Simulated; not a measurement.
Input:

```yaml
crystal:
  periodic: [false, false, false]
  atoms:
    - { symbol: Si, position_ang: [0.0, 0.0, 0.0] }
    - { symbol: O, position_ang: [1.0382, 0.0, 1.5673] }
    - { symbol: C, position_ang: [-0.073, -0.3437, 2.3817] }
    - { symbol: H, position_ang: [-0.7757, -0.9775, 1.8015] }
    - { symbol: H, position_ang: [0.2798, -0.9037, 3.2728] }
    - { symbol: H, position_ang: [-0.593, 0.5809, 2.7085] }
    - { symbol: H, position_ang: [1.629, 0.0, 0.3193] }
    - { symbol: H, position_ang: [-0.6877, 1.1914, -0.4862] }
    - { symbol: H, position_ang: [-0.6877, -1.1914, -0.4862] }
basis:
  gaussian: { orbitals: def2-SVP }
hamiltonian:
  xc: revpbe
  dispersion: d4
relax:
  f_tol: 0.15
  max_steps: 25
  restrain:
    - { distance: [1, 6], at: 1.01, k: 30.0 }
    - { distance: [0, 1], at: 2.88, k: 30.0 }
    - { distance: [0, 6], at: 2.66, k: 30.0 }
output:
  orbitals: {}
```

Run as:

```bash
$ dft run input.yaml --threads 1 --pin off --max-ram 2048MiB --backend cpu --events-out ev --progress --plain --runs-dir out
```

Hardware: 1 thread of AMD EPYC 9R45 96-Core Processor (Zen 5), on a shared host.

Roughly how long does this run take, and how much memory?

12 s, with a peak of 0.15 GiB, for 11 ionic steps.
